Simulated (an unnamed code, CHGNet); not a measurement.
Elastic constant C44 (GPa) of solids drawn from the class of oxides, at two levels: the machine-learned potential CHGNet-r²SCAN (trained on r²SCAN data), and PBE (plane waves, PAW; the unnamed code).

```json
[
 {"solid": "cubic perovskite BaHfO3", "CHGNet-r²SCAN": "54.0", "PBE": "89.7"},
 {"solid": "rock-salt MgO", "CHGNet-r²SCAN": "89.1", "PBE": "141"},
 {"solid": "anatase TiO2 (metastable phase)", "CHGNet-r²SCAN": "28.9", "PBE": "48.1"},
 {"solid": "rock-salt SrO", "CHGNet-r²SCAN": "34.3", "PBE": "54.4"},
 {"solid": "rock-salt CaO", "CHGNet-r²SCAN": "51.5", "PBE": "75.7"},
 {"solid": "rutile TiO2", "CHGNet-r²SCAN": "72.3", "PBE": "?"},
 {"solid": "cubic perovskite BaZrO3", "CHGNet-r²SCAN": "53.1", "PBE": "?"},
 {"solid": "corundum (α-Al2O3)", "CHGNet-r²SCAN": "107", "PBE": "131"},
 {"solid": "cubic perovskite KTaO3", "CHGNet-r²SCAN": "64.6", "PBE": "98.3"},
 {"solid": "A-type hexagonal La2O3", "CHGNet-r²SCAN": "32.3", "PBE": "55.9"}
]
```

Q: Estimate the withheld PBE values from the other rows.

A: One way: carry over the typical ratio. The ratios PBE / CHGNet-r²SCAN of the other rows, sorted from smallest to largest: 1.224, 1.470, 1.522, 1.582, 1.586, 1.661, 1.664, 1.731; median 1.5840. Rutile TiO2: 72.3 × 1.5840 = 115 GPa; the run gives 115 GPa. Cubic perovskite BaZrO3: 53.1 × 1.5840 = 84.1 GPa; the run gives 83.5 GPa. The ratios spread from 1.224 to 1.731, so such an estimate is rough.

Over all 10 rows PBE is the larger in 10.

The unnamed code's runs of these crystals have no spin polarisation.

Spin–orbit coupling is left out, also for the solids with elements from indium on (cubic perovskite BaHfO3, cubic perovskite BaZrO3, cubic perovskite KTaO3, A-type hexagonal La2O3); its size isn't shown.

Each level is taken at its own relaxed cell. The unnamed code's density-functional and Hartree–Fock values are scalar-relativistic unless marked +SOC, with PAW data made under PBE.
